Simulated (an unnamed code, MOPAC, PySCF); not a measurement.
Pair of molecules: H2O (SMILES O) (first 3 atoms) with H2O (SMILES O); geometry from B3LYP-D3(BJ)/def2-TZVP, rigid monomers moved along the line of their centres of mass till O1···H5 is 2.70 Å.
(charge 0, multiplicity 1):
| atom | x (Å) | y (Å) | z (Å) |
|---|---|---|---|
| O | -0.0923 | 0.2460 | 0.6045 |
| H | 0.7779 | 0.2731 | 0.1918 |
| H | -0.5507 | -0.4981 | 0.1986 |
| O | 0.3516 | -0.5070 | 4.1674 |
| H | 0.1914 | -0.2309 | 3.2507 |
| H | -0.0441 | 0.1785 | 4.7136 |

Monomers are frozen at their geometry in the pair; levels with a basis set take the counterpoise correction. Rows marked so take none.

Rows in 6-31G* carry no dispersion term and start afresh at each structure (6-31G* with six Cartesian d functions). The state that PM3 reach isn't checked.

Programs: the unnamed code with Gaussian orbitals; MOPAC for PM3 (differences of heats of formation); PySCF for 6-31G* rows. Values without a source in brackets are computed.

Task: One of these levels gives -187.0 meV for the interaction energy. Which?
A) HF/aug-cc-pVDZ
B) PM3
C) B3LYP/6-31G* (no counterpoise)

Result: C, B3LYP/6-31G* (no counterpoise). The others give -61.8 (PM3), -115.2 (HF/aug-cc-pVDZ)
